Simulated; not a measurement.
## Reading a saddle point

A first-order saddle point of CH9NSi, singlet, PBE0-D4/def2-TZVP, with one imaginary mode of 1153i cm⁻¹:

Si1  (-0.994, 0.033, -0.449)
C2  (0.743, -1.078, 0.679)
H3  (-1.962, 0.942, -1.188)
H4  (-1.770, -0.242, 0.784)
H5  (-0.771, -1.012, -1.478)
H6  (0.817, 0.425, 0.238)
N7  (0.336, 1.347, -0.289)
H8  (1.025, -0.870, 1.721)
H9  (1.646, -1.404, 0.145)
H10  (0.084, -1.950, 0.718)
H11  (0.753, 1.657, -1.160)
H12  (0.093, 2.152, 0.279)
(Å)

Computed with an electronic-structure code (basis: def2-TZVPP and def2-QZVPP); correlated methods freeze the cores. Extrapolation: Hartree–Fock as exp(−7.88 √X), correlation as X^−2.97.

Question: Which contacts change along the imaginary mode, and what lies on either side? (A judgement: the text doesn't fix the answer.)

Answer: By the calculation: The step is CH₆Si ([CH3][SiH3]) + NH₃ → SiNH₅ ([NH2][SiH3]) + CH₄, with the molecules in contact on both sides. Shortening one way: Si1–N7, C2–H6; lengthening the same way: Si1–C2, H6–N7.
| pair | one side (Å) | saddle (Å) | other side (Å) |
| --- | --- | --- | --- |
| Si1–N7 | 3.39 | 1.88 | 1.72 |
| C2–H6 | 4.16 | 1.57 | 1.09 |
| Si1–C2 | 1.87 | 2.35 | 4.00 |
| H6–N7 | 1.01 | 1.17 | 2.79 |

Question: Which side is lower, and how far does the saddle lie above each? (An estimate is asked for; the value comes from the calculation.)

Answer: By the calculation: The side with Si1–N7, C2–H6 short is lower by 10.14 kcal/mol; the saddle lies 64.89 kcal/mol above it and 54.75 kcal/mol above the other (CCSD(T) at an estimated basis limit (MP2 extrapolated from triple and quadruple zeta, plus CCSD(T) − MP2 in triple zeta); electronic energies).

The T1 diagnostic stays at or below 0.011.

Labels in which every atom is bracketed show which atoms are joined, not bond orders.

For scale, one of the runs: CCSD(T)/def2-TZVPP, 230 basis functions (an equivalent command: `dft run in.yaml --threads 4`). Time: 65 s of wall clock on 4 CPU threads; the host was shared. Peak host memory: 3.9 GiB.
